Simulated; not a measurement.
Breaking the Si1–H2 bond in SiH (multiplicity 2 held). Energies count from the point at 1.530 Å.


| level | energy at R = 6.118 Å (kcal/mol) | minus FCI/cc-pV(D+d)Z | cost |
|---|---|---|---|
| RO-HF/cc-pV(D+d)Z | 162.73 | 95.38 | - |
| U-HF/cc-pV(D+d)Z | 51.18 | -16.17 | - |
| RO-MP2/cc-pV(D+d)Z | 84.10 | 16.75 | - |
| U-MP2/cc-pV(D+d)Z | 63.54 | -3.81 | - |
| RO-SCS-MP2/cc-pV(D+d)Z | 68.44 | 1.09 | - |
| U-SCS-MP2/cc-pV(D+d)Z | 65.98 | -1.37 | - |
| U-CCSD/cc-pV(D+d)Z | 66.84 | -0.51 | - |
| U-CCSD(T)/cc-pV(D+d)Z | 67.26 | -0.09 | ×1 |
| CASSCF(5,5)/cc-pV(D+d)Z | 63.39 | -3.96 | - |
| SC-NEVPT2 on CASSCF(5,5)/cc-pV(D+d)Z | 66.24 | -1.11 | - |
| FIC-NEVPT4(SD) on CASSCF(5,5)/cc-pV(D+d)Z | 67.12 | -0.23 | - |
| FIC-MRCISD on CASSCF(5,5)/cc-pV(D+d)Z | 67.34 | -0.01 | - |
| FIC-MRCISD+Q on CASSCF(5,5)/cc-pV(D+d)Z | 67.30 | -0.05 | - |
| FCI/cc-pV(D+d)Z | 67.35 | 0.00 | ×4 |

 Full CI is exact for the correlated electrons in its own basis alone.

The rows run from 51.18 (U-HF/cc-pV(D+d)Z) to 162.73 kcal/mol (RO-HF/cc-pV(D+d)Z). In cc-pV(D+d)Z the value moves U-HF 51.18, U-MP2 63.54, U-CCSD 66.84, U-CCSD(T) 67.26, a shift of 16.07 from U-HF to U-CCSD(T).

R- and RO- levels are restricted; in cc, def2 and unpolarised 6-31G sets they are followed outwards from rest. Unrestricted levels (U-) break spin symmetry where that is lower. Active spaces are followed from rest. Full CI gives the lowest state of the spin. Curves can end on different states.

Cores are frozen in the correlated methods.

Doubts at one or more of the structures used: a restricted determinant that unrestricted orbitals would lower (RO-HF/cc-pV(D+d)Z, RO-MP2/cc-pV(D+d)Z, RO-SCS-MP2/cc-pV(D+d)Z); a spin-contaminated determinant (U-HF/cc-pV(D+d)Z, U-MP2/cc-pV(D+d)Z, U-SCS-MP2/cc-pV(D+d)Z, U-CCSD/cc-pV(D+d)Z, U-CCSD(T)/cc-pV(D+d)Z).

The values were computed with an electronic-structure code (Gaussian orbitals). Values without a source in brackets are computed.

Costs are rough ratios of core time to U-CCSD(T)/cc-pV(D+d)Z (about 1.1 s over the structures, on one shared machine); a dash marks a level with no comparable run of its own.

The program is a first-principles code.
